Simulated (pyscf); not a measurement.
Optimised with ωB97X-D3(BJ)/def2-SVP in PySCF.

Problem. `[OH][SiH2][O][Ga]([Cl])[Cl]` + `[H][H]` -> `[OH][SiH3]` + `[OH][Ga]([Cl])[Cl]`
Surface: singlet. Broken: Ga–O, H–H, O–Si. Formed: H–O, Ga–O, H–Si. Give ΔE‡ and ΔE from ωB97M-D3(BJ)/def2-TZVP, relative to the separated reactants.

Solution. ΔE‡ = 35.6 kcal/mol, ΔE = +28.5 kcal/mol. Zero-point energy shifts the barrier by +2.6 kcal/mol. It is a multi-bond step, with an imaginary mode of 1566i cm⁻¹. On the reactant side the descent ends in a weakly bound adduct with H₂, 1.2 kcal/mol under the separated species and 37.5 kcal/mol under the saddle at ωB97X-D3(BJ)/def2-TZVP. On the product side the descent ends in an adduct with a Ga–O contact, 23.1 kcal/mol under the separated species and 26.7 kcal/mol under the saddle at ωB97X-D3(BJ)/def2-TZVP. What is counted as formed (Ga–O) is already present as a longer, dative contact inside the gallium reactant, before H₂ arrives. What is counted as broken (Ga–O) persists as a longer contact in the product adduct; parting that adduct is a step of its own. At the saddle there is also a short H–Si contact that neither side keeps. HO–SiH₂–O–Ga(Cl)–Cl is closed into a four-membered ring by a dative Ga–O contact from its OH group; Ga and Si come close across that ring without a bond of their own. This is the saddle that the search found; another between the same sides may lie lower. Elements up to Kr have no core potential and no relativistic terms here.
